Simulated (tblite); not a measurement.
# One shape, several levels: C6H12 (2,3-dimethyl-2-butene)

Wanted: a comparison of 3 runs (GFN2-xTB, GFN1-xTB, IPEA1-xTB) of C6H12 (2,3-dimethyl-2-butene). The job is set up through a Python script.

Program for the calculation: tblite 0.8.0.

13 further runs of the same task are left out: 13 set aside as unsound or not needed.

### 1 The structure to begin with

C6H12: 18 atoms, total charge 0, spin state singlet. SMILES: `CC(C)=C(C)C`. One bond was lengthened or shortened from a relaxed shape.

Some bond lengths: C1–C2 1.502 Å, C2–C3 1.502 Å, C2–C4 1.339 Å, C4–C5 1.502 Å, C4–C6 1.502 Å, C1–H7 1.091 Å, C1–H8 1.095 Å, C1–H9 1.096 Å, C3–H10 1.095 Å, C3–H11 1.096 Å, C3–H12 1.091 Å, C5–H13 1.260 Å, C5–H14 1.095 Å, C5–H15 1.091 Å, C6–H16 1.091 Å, C6–H17 1.096 Å. Some angles: C1–C2–C3 118.2°, C1–C2–C4 120.9°, C3–C2–C4 120.9°, C2–C4–C5 120.9°, C2–C4–C6 120.9°, C5–C4–C6 118.2°, C2–C1–H7 111.6°, C2–C1–H8 111.8°, C2–C1–H9 111.7°, C2–C3–H10 111.8°.

### 2 Energy and forces at GFN2-xTB (run 1)

xtb_job.py reads:

```python
# GFN2-xTB energy and gradient
import json
import numpy as np
from tblite.interface import Calculator

symbols = ["C", "C", "C", "C", "C", "C", "H", "H", "H", "H", "H", "H", "H", "H", "H", "H", "H", "H"]
numbers = np.array([6, 6, 6, 6, 6, 6, 1, 1, 1, 1, 1, 1, 1, 1, 1, 1, 1, 1])
positions = np.array([
    [0.351967, -1.660126, 1.010983],
    [0.344547, -0.558516, -0.010297],
    [1.447717, -0.526666, -1.029417],
    [-0.618233, 0.371594, -0.010747],
    [-0.624063, 1.474674, -1.030447],
    [-1.719013, 0.342454, 1.011023],
    [1.190357, -2.341386, 0.861643],
    [-0.567443, -2.254496, 0.974243],
    [0.423897, -1.267156, 2.031223],
    [2.009757, 0.412784, -0.990577],
    [1.059437, -0.611086, -2.050497],
    [2.157357, -1.341086, -0.879597],
    [0.416250, 2.181970, -0.959170],
    [-0.660163, 1.082544, -2.052667],
    [-1.480823, 2.136994, -0.901567],
    [-2.432523, 1.152644, 0.856723],
    [-1.328903, 0.436254, 2.030623],
    [-2.276923, -0.599716, 0.980463],
]) / 0.529177210903

tb = Calculator("GFN2-xTB", numbers, positions, charge=0, uhf=0)
tb.set("accuracy", 0.1)
tb.add("spin-polarization", 1.0)
res = tb.singlepoint()

print(f"Total energy: {res.get('energy') * 627.5095:.8f} kcal/mol")
eps = np.atleast_2d(res.get("orbital-energies")) * 27.211386
occ = np.atleast_2d(res.get("orbital-occupations"))
filled = occ.sum(axis=0) if eps.shape[0] == 1 else occ[0]
homo = np.nonzero(filled > 0.5)[0].max()
print("  MO   occupation   energy/eV")
for i in range(max(0, homo - 4), min(eps.shape[1], homo + 5)):
    print(f"{i + 1:4d} {filled[i]:10.4f} {eps[0, i]:12.4f}")
mu = res.get("dipole") * 2.541746
print(f"dipole: {np.linalg.norm(mu):.4f} D, components " + " ".join(f"{c:.4f}" for c in mu))
q = res.get("charges")
g = res.get("gradient")
print("atom     charge      dE/dx        dE/dy        dE/dz   (Eh/bohr)")
for i, s in enumerate(symbols):
    print(f"{s:<2}{i + 1:<3} {q[i]:9.4f} {g[i, 0]:12.7f} {g[i, 1]:12.7f} {g[i, 2]:12.7f}")
print(f"gradient norm {np.linalg.norm(g):.6f} Eh/bohr")
out = {k: np.asarray(res.get(k)).tolist() for k in ("energy", "gradient", "charges", "dipole", "orbital-energies", "orbital-occupations")}
out.update(symbols=symbols, positions=(positions * 0.529177210903).tolist())
json.dump(out, open("results.json", "w"))
```

On the command line:

```
python xtb_job.py
```

The log of the run:

```text
------------------------------------------------------------
  cycle        total energy    energy error   density error
------------------------------------------------------------
      1     -18.92296763570  -1.9219925E+01   6.0737745E-02
      2     -18.93422292161  -1.1255286E-02   3.2713123E-02
      3     -18.93466348632  -4.4056471E-04   9.5799813E-03
      4     -18.93468391011  -2.0423799E-05   2.3549131E-03
      5     -18.93472812137  -4.4211257E-05   1.4232356E-03
      6     -18.93474770303  -1.9581657E-05   3.7141868E-04
      7     -18.93474962669  -1.9236593E-06   4.1768890E-05
      8     -18.93474963035  -3.6662797E-09   1.5643835E-05
      9     -18.93474963066  -3.0171421E-10   3.8603113E-06
     10     -18.93474963067  -1.4065193E-11   5.6165858E-07
------------------------------------------------------------

 total:                                   0.006 sec
Total energy: -11881.73527337 kcal/mol
  MO   occupation   energy/eV
  14     1.0000     -12.1599
  15     1.0000     -12.0988
  16     1.0000     -11.5851
  17     1.0000     -11.4058
  18     1.0000      -9.7791
  19     0.0000      -4.9898
  20     0.0000       0.0138
  21     0.0000       2.5330
  22     0.0000       2.8623
dipole: 0.1812 D, components -0.0998 -0.1485 0.0288
atom     charge      dE/dx        dE/dy        dE/dz   (Eh/bohr)
C 1     -0.1037   -0.0010509    0.0043479   -0.0030073
C 2     -0.0081    0.0013615   -0.0015094    0.0003795
C 3     -0.1038   -0.0040809    0.0013196    0.0027855
C 4     -0.0100   -0.0043124   -0.0021198    0.0022163
C 5     -0.0858   -0.0375180   -0.0280041   -0.0017055
C 6     -0.1031    0.0043139   -0.0013267   -0.0031405
H 7      0.0353    0.0011440   -0.0018911    0.0007404
H 8      0.0376   -0.0016994   -0.0025501    0.0015942
H 9      0.0378    0.0000272   -0.0010210    0.0034264
H 10     0.0389    0.0028657    0.0015502   -0.0016079
H 11     0.0374    0.0009020   -0.0001230   -0.0035123
H 12     0.0353    0.0019180   -0.0009491   -0.0007873
H 13     0.0058    0.0502977    0.0346425    0.0027363
H 14     0.0392   -0.0036963   -0.0016132   -0.0046844
H 15     0.0373   -0.0050300    0.0001108   -0.0012300
H 16     0.0347   -0.0019041    0.0009839    0.0006705
H 17     0.0377   -0.0009851   -0.0000626    0.0033969
H 18     0.0374   -0.0025530   -0.0017848    0.0017293
gradient norm 0.078784 Eh/bohr
```

It took 0.12 s on 1 thread of Arm Neoverse V2, shared host.

### 3 Energy and gradient at GFN1-xTB (run 2)

Changes to xtb_job.py since step 2:

```diff
@@ -1,2 +1,2 @@
-# GFN2-xTB energy and gradient
+"""GFN1-xTB energy and gradient"""
 import json
@@ -26,10 +26,11 @@
     [-2.276923, -0.599716, 0.980463],
-]) / 0.529177210903
+]) / 0.52917721  # angstrom to bohr
 
-tb = Calculator("GFN2-xTB", numbers, positions, charge=0, uhf=0)
-tb.set("accuracy", 0.1)
-tb.add("spin-polarization", 1.0)
-res = tb.singlepoint()
+calculator = Calculator("GFN1-xTB", numbers, positions, charge=0, uhf=0)
+calculator.set("verbosity", 0)
+calculator.set("accuracy", 0.1)
+calculator.add("spin-polarization", 1.0)
+res = calculator.singlepoint()
 
-print(f"Total energy: {res.get('energy') * 627.5095:.8f} kcal/mol")
+print(f"E(total): {res.get('energy') * 2625.4996:.8f} kJ/mol")
 eps = np.atleast_2d(res.get("orbital-energies")) * 27.211386
@@ -38,7 +39,7 @@
 homo = np.nonzero(filled > 0.5)[0].max()
-print("  MO   occupation   energy/eV")
-for i in range(max(0, homo - 4), min(eps.shape[1], homo + 5)):
-    print(f"{i + 1:4d} {filled[i]:10.4f} {eps[0, i]:12.4f}")
+print(f"HOMO {eps[0, homo]:.4f} eV")
+if homo + 1 < eps.shape[1]:
+    print(f"LUMO {eps[0, homo + 1]:.4f} eV, gap {eps[0, homo + 1] - eps[0, homo]:.4f} eV")
 mu = res.get("dipole") * 2.541746
-print(f"dipole: {np.linalg.norm(mu):.4f} D, components " + " ".join(f"{c:.4f}" for c in mu))
+print(f"|mu|: {np.linalg.norm(mu):.4f} D, components " + " ".join(f"{c:.4f}" for c in mu))
 q = res.get("charges")
```

On the command line:

```
python xtb_job.py
```

The log of the run:

```text
E(total): -50255.36619914 kJ/mol
HOMO -10.8954 eV
LUMO -6.1654 eV, gap 4.7300 eV
|mu|: 0.1203 D, components -0.0644 -0.0991 0.0225
atom     charge      dE/dx        dE/dy        dE/dz   (Eh/bohr)
C 1     -0.0851   -0.0008223    0.0060591   -0.0048468
C 2     -0.0189    0.0035217   -0.0033272    0.0002099
C 3     -0.0849   -0.0058406    0.0009031    0.0047653
C 4     -0.0227   -0.0059312    0.0005709    0.0016691
C 5     -0.0688   -0.0434646   -0.0340577   -0.0002335
C 6     -0.0845    0.0060285   -0.0010620   -0.0050147
H 7      0.0293   -0.0003257   -0.0004467    0.0007684
H 8      0.0336   -0.0005695   -0.0014431    0.0019696
H 9      0.0337   -0.0005551   -0.0015638    0.0020284
H 10     0.0340    0.0014991    0.0004085   -0.0019909
H 11     0.0336    0.0014320    0.0005775   -0.0020770
H 12     0.0290    0.0004358    0.0003717   -0.0007799
H 13     0.0152    0.0529918    0.0364060    0.0024765
H 14     0.0320   -0.0024620   -0.0005036   -0.0026637
H 15     0.0281   -0.0025514   -0.0012147   -0.0011177
H 16     0.0293   -0.0003855   -0.0003723    0.0007628
H 17     0.0337   -0.0015172   -0.0006358    0.0020033
H 18     0.0333   -0.0014839   -0.0006700    0.0020708
gradient norm 0.086585 Eh/bohr
```

Run time: 0.12 s. Hardware: 1 thread of Arm Neoverse V2, shared host.

### 4 Energy and gradient at IPEA1-xTB (run 3)

job.py reads:

```python
import json
import numpy as np
from tblite.interface import Calculator

symbols = ["C", "C", "C", "C", "C", "C", "H", "H", "H", "H", "H", "H", "H", "H", "H", "H", "H", "H"]
numbers = np.array([6, 6, 6, 6, 6, 6, 1, 1, 1, 1, 1, 1, 1, 1, 1, 1, 1, 1])
positions = np.array([
    [0.351967, -1.660126, 1.010983],
    [0.344547, -0.558516, -0.010297],
    [1.447717, -0.526666, -1.029417],
    [-0.618233, 0.371594, -0.010747],
    [-0.624063, 1.474674, -1.030447],
    [-1.719013, 0.342454, 1.011023],
    [1.190357, -2.341386, 0.861643],
    [-0.567443, -2.254496, 0.974243],
    [0.423897, -1.267156, 2.031223],
    [2.009757, 0.412784, -0.990577],
    [1.059437, -0.611086, -2.050497],
    [2.157357, -1.341086, -0.879597],
    [0.416250, 2.181970, -0.959170],
    [-0.660163, 1.082544, -2.052667],
    [-1.480823, 2.136994, -0.901567],
    [-2.432523, 1.152644, 0.856723],
    [-1.328903, 0.436254, 2.030623],
    [-2.276923, -0.599716, 0.980463],
]) / 0.52917721  # angstrom to bohr

calculator = Calculator("IPEA1-xTB", numbers, positions, charge=0, uhf=0)
calculator.set("accuracy", 0.1)
calculator.add("spin-polarization", 1.0)
sp = calculator.singlepoint()

print(f"total energy: {sp.get('energy') * 627.5095:.8f} kcal/mol")
eps = np.atleast_2d(sp.get("orbital-energies")) * 27.211386
occ = np.atleast_2d(sp.get("orbital-occupations"))
filled = occ.sum(axis=0) if eps.shape[0] == 1 else occ[0]
homo = np.nonzero(filled > 0.5)[0].max()
print(f"HOMO {eps[0, homo]:.4f} eV")
if homo + 1 < eps.shape[1]:
    print(f"LUMO {eps[0, homo + 1]:.4f} eV, gap {eps[0, homo + 1] - eps[0, homo]:.4f} eV")
mu = sp.get("dipole") * 2.541746
print(f"Dipole moment: {np.linalg.norm(mu):.4f} D, components " + " ".join(f"{c:.4f}" for c in mu))
q = sp.get("charges")
g = sp.get("gradient")
print("atom     charge      dE/dx        dE/dy        dE/dz   (Eh/bohr)")
for i, s in enumerate(symbols):
    print(f"{s:<2}{i + 1:<3} {q[i]:9.4f} {g[i, 0]:12.7f} {g[i, 1]:12.7f} {g[i, 2]:12.7f}")
print(f"gradient norm {np.linalg.norm(g):.6f} Eh/bohr")
out = {k: np.asarray(sp.get(k)).tolist() for k in ("energy", "gradient", "charges", "dipole", "orbital-energies", "orbital-occupations")}
out.update(symbols=symbols, positions=(positions * 0.529177210903).tolist())
json.dump(out, open("results.json", "w"))
```

On the command line:

```
python job.py
```

The log of the run:

```text
------------------------------------------------------------
  cycle        total energy    energy error   density error
------------------------------------------------------------
      1     -21.23439264152  -2.1639589E+01   3.5878701E-01
      2     -21.24127632342  -6.8836819E-03   2.0681338E-01
      3     -21.22671064402   1.4565679E-02   3.9251722E-02
      4     -21.24355826639  -1.6847622E-02   3.1653700E-03
      5     -21.24368239763  -1.2413124E-04   1.9624498E-03
      6     -21.24375917771  -7.6780086E-05   1.1236023E-04
      7     -21.24375928073  -1.0302176E-07   3.4109400E-05
      8     -21.24375929531  -1.4576337E-08   6.8330015E-06
      9     -21.24375929578  -4.6647131E-10   2.2723543E-06
     10     -21.24375929579  -1.3567814E-11   5.8066781E-07
------------------------------------------------------------

 total:                                   0.012 sec
total energy: -13330.66077382 kcal/mol
HOMO -10.7951 eV
LUMO -5.5571 eV, gap 5.2380 eV
Dipole moment: 0.1867 D, components -0.1080 -0.1476 0.0379
atom     charge      dE/dx        dE/dy        dE/dz   (Eh/bohr)
C 1     -0.0571   -0.0006638    0.0042344   -0.0034230
C 2     -0.0124    0.0018416   -0.0014337    0.0003734
C 3     -0.0571   -0.0041798    0.0008290    0.0033792
C 4     -0.0137   -0.0052925   -0.0023394    0.0023013
C 5     -0.0487   -0.0605716   -0.0439161   -0.0028534
C 6     -0.0568    0.0044119   -0.0011086   -0.0036845
H 7      0.0209   -0.0004374   -0.0000594    0.0005200
H 8      0.0221   -0.0009355   -0.0019821    0.0018893
H 9      0.0226   -0.0002821   -0.0014640    0.0026262
H 10     0.0208    0.0019996    0.0007483   -0.0019308
H 11     0.0214    0.0012910    0.0002618   -0.0027652
H 12     0.0207    0.0000292    0.0004814   -0.0005300
H 13     0.0096    0.0743105    0.0512580    0.0040206
H 14     0.0220   -0.0038775   -0.0017289   -0.0041941
H 15     0.0207   -0.0042264   -0.0018369   -0.0008711
H 16     0.0209    0.0000475   -0.0004659    0.0004794
H 17     0.0223   -0.0014224   -0.0003662    0.0026484
H 18     0.0220   -0.0020422   -0.0011116    0.0020144
gradient norm 0.118416 Eh/bohr
```

Run time: 0.12 s. Hardware: 1 thread of Arm Neoverse V2, shared host.

### 5 All runs side by side

| run | level | energy (Eh) | dipole moment (D) | HOMO energy (eV) | LUMO energy (eV) | wall time |
| --- | --- | --- | --- | --- | --- | --- |
| 1 | GFN2-xTB | -18.934750 | 0.18 | -9.78 | -4.99 | 0.12 s |
| 2 | GFN1-xTB | -19.141258 | 0.12 | -10.90 | -6.17 | 0.12 s |
| 3 | IPEA1-xTB | -21.243759 | 0.19 | -10.80 | -5.56 | 0.12 s |

### 6 Summary of results

| quantity | value |
| --- | --- |
| run 3: total energy | -21.24376 Eh |
| run 3: dipole moment | 0.19 D |
| run 3: HOMO energy | -10.80 eV |
| run 3: LUMO energy | -5.56 eV |
| run 3: HOMO–LUMO gap | 5.24 eV |
| run 3: largest force on an atom | 4.647 eV/Å |

What this shows: The dipole moment (its size) runs from 0.12 D (GFN1-xTB) to 0.19 D (IPEA1-xTB). The HOMO–LUMO gap runs from 4.73 eV (GFN1-xTB) to 5.24 eV (IPEA1-xTB). Force-field and semi-empirical energies have zeros of their own, so their totals don't compare. All runs together took 0.36 s, the longest 0.12 s.
